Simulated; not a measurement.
Input (RI-MP2/aug-cc-pVTZ): A basis named .json is the Basis Set Exchange file of that set.

Input:
```yaml
crystal:
  periodic: [false, false, false]
  atoms:
    - {symbol: C, position_ang: [0.00730251, 0.72966621, -0.37549954]}
    - {symbol: O, position_ang: [-0.00620752, 0.00386987, 0.85399563]}
    - {symbol: C, position_ang: [-0.00189134, -0.73303962, -0.36893813]}
    - {symbol: H, position_ang: [0.93061888, 1.25872279, -0.59031757]}
    - {symbol: H, position_ang: [-0.90609301, 1.27020733, -0.60372030]}
    - {symbol: H, position_ang: [-0.92202229, -1.26408205, -0.59235198]}
    - {symbol: H, position_ang: [0.91468960, -1.27556659, -0.57894924]}
basis:
  gaussian:
    orbitals: aug-cc-pVTZ
    fitting: {mean_field: def2-universal-jkfit, correlation: aug-cc-pVTZ-RIFIT.json}
magnetization: {spin_polarized: true, initial_magnetization: 2}
correlation: {method: mp2, electrons: outside_noble_gas}
```

Output:

```
Functional definition: HF
integrals: 0.19 GiB planned
299 factors; integrals over basis functions are off by at most 8.9e-1 eV
502 factors; integrals over basis functions are off by at most 6.0e-1 eV
mean field: 0.58 GiB planned
mean field evaluation 1: about -4151.8028 eV, gradient 1.8e1 eV
mean field evaluation 2: about -4154.0981 eV, gradient 8.7e0 eV
mean field evaluation 4: about -4154.8873 eV, gradient 1.7e0 eV
mean field evaluation 8: about -4155.0095 eV, gradient 3.0e-1 eV
mean field evaluation 16: about -4155.1338 eV, gradient 6.4e-4 eV
mean field evaluation 32: about -4154.6672 eV, gradient 3.3e0 eV
mean field evaluation 64: about -4155.1329 eV, gradient 9.2e-2 eV
mean field evaluation 96: about -4155.1249 eV, gradient 1.7e-1 eV
mean field evaluation 128: about -4155.0685 eV, gradient 2.7e-1 eV
mean field -4155.13380311 eV, -152.6983508136 hartree, gradient 1.0e-6 eV, S^2 2.013470; 16 other end points of the search recorded, 0 dependent functions left out
3 core orbitals not correlated
reference -4155.13380311 eV, -152.6983508136 hartree; 10, 8 occupied and 217, 219 virtual orbitals, 502 factors
second order -14.31010706 eV of doubles, -0.00000000 eV of singles
Total energy: -4169.44391018 eV, -153.2242375484 hartree
```
